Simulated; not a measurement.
**Rock-salt YN: bulk modulus by level of theory**

No measured value is used here.

```tsv
level (code)	value (GPa)	cell (Å³/atom)
LDA	182	14.00
BLYP	151	15.20
PBE	(withheld)	14.76
PBE-D4	(withheld)	14.43
PBEsol-D3(BJ)	(withheld)	14.00
r²SCAN-D4	172	14.56
HSE06-D3(BJ)	184	14.11
PBE0	173	14.55
Hartree–Fock	171	15.27
```

Q: What belongs in the gaps?

A: 
- PBE, value (GPa): 159
- PBE-D4, value (GPa): 166
- PBEsol-D3(BJ), value (GPa): 180

Each level is taken at its own relaxed cell. Cutoffs and k meshes differ between the levels. The program's density-functional and Hartree–Fock values are scalar-relativistic unless marked +SOC, with PAW data made under PBE.
